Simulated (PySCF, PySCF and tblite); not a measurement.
One step of a conformer study of C₃H₆O₂, numbered as in [CH3:1][CH2:2][C:3](=[O:4])[OH:5]: GIAO B97-2/pcSseg-1 NMR shielding, non-relativistic, IEF-PCM chloroform (PySCF); conformer with 180°, 0°.

Torsions listed: C1–C2–C3–O5, O4–C3–O5–H5. Of a mirror pair one member is shown.

Input:

```
{"job": {"xc": "B97-2", "basis": "pcSseg-1", "solvent": "chloroform", "kind": "nmr", "pop": true}, "charge": 0, "multiplicity": 1}
C     -1.467777     0.192153     0.073197
C     -0.165292    -0.583737    -0.056487
C      1.038884     0.321562    -0.009687
O      1.026856     1.515376     0.109832
O      2.180450    -0.377328    -0.120827
H     -1.490938     0.734361     1.014648
H     -1.556800     0.915381    -0.732914
H     -2.316549    -0.485238     0.035122
H     -0.127809    -1.134638    -0.998882
H     -0.060662    -1.314114     0.748771
H      2.945062     0.218892    -0.088735
```

Launched as:

```sh
OMP_NUM_THREADS=1 python ens_run.py task.json out
```

Output (atoms count from 0 there):

```
coarse grid: 9152 points
cycle   1  E = -268.0819442119  dE =  6.891e-01  |g| = 9.283e-01  |ddm| = 2.811e+00
cycle   2  E = -267.8078217519  dE =  2.741e-01  |g| = 1.533e+00  |ddm| = 1.560e+00
cycle   3  E = -268.2292809246  dE = -4.215e-01  |g| = 2.445e-01  |ddm| = 1.110e+00
cycle   4  E = -268.2401291714  dE = -1.085e-02  |g| = 6.356e-02  |ddm| = 1.794e-01
cycle   5  E = -268.2407242639  dE = -5.951e-04  |g| = 2.006e-02  |ddm| = 4.174e-02
cycle   6  E = -268.2408131481  dE = -8.888e-05  |g| = 3.693e-03  |ddm| = 1.562e-02
cycle   7  E = -268.2408158692  dE = -2.721e-06  |g| = 9.712e-04  |ddm| = 2.712e-03
final grid: 88272 points
cycle   8  E = -268.2904823007  dE = -4.345e-05  |g| = 5.642e-03  |ddm| = 2.346e-02
cycle   9  E = -268.2904758613  dE =  6.439e-06  |g| = 8.289e-03  |ddm| = 9.511e-03
cycle  10  E = -268.2904875999  dE = -1.174e-05  |g| = 1.239e-03  |ddm| = 5.648e-03
cycle  11  E = -268.2904878796  dE = -2.797e-07  |g| = 2.978e-04  |ddm| = 8.616e-04
cycle  12  E = -268.2904878923  dE = -1.266e-08  |g| = 1.288e-04  |ddm| = 2.241e-04
cycle  13  E = -268.2904878955  dE = -3.261e-09  |g| = 1.287e-05  |ddm| = 8.718e-05
cycle  14  E = -268.2904878956  dE = -3.052e-11  |g| = 4.343e-06  |ddm| = 1.097e-05
converged SCF energy = -268.2904878956

GIAO shielding tensors (ppm)
atom      isotropic    diamagn.    paramagn.     s11        s22        s33       span
  0 C      175.442     246.898     -71.456    168.337    174.362    183.627     15.290
  1 C      157.372     250.138     -92.766    142.325    150.585    179.206     36.881
  2 C        7.890     250.054    -242.164    -90.897     41.084     73.484    164.381
  3 O      -70.716     403.915    -474.631   -321.458   -181.889    291.198    612.655
  4 O      127.438     392.078    -264.639    -31.017    155.533    257.799    288.815
  5 H       30.613      30.104       0.509     26.711     28.570     36.557      9.846
  6 H       30.607      30.101       0.506     26.702     28.573     36.546      9.844
  7 H       30.777      28.866       1.910     26.241     28.339     37.750     11.509
  8 H       29.254      30.100      -0.846     24.679     29.003     34.080      9.401
  9 H       29.256      30.119      -0.863     24.675     29.014     34.078      9.404
 10 H       25.116      29.802      -4.687     19.519     21.982     33.846     14.327
```

It took 10 s on 1 thread of Intel Xeon 6975P-C (shared host) (rough), peak memory 0.56 GiB, launched as `OMP_NUM_THREADS=1 python ens_run.py task.json out`.
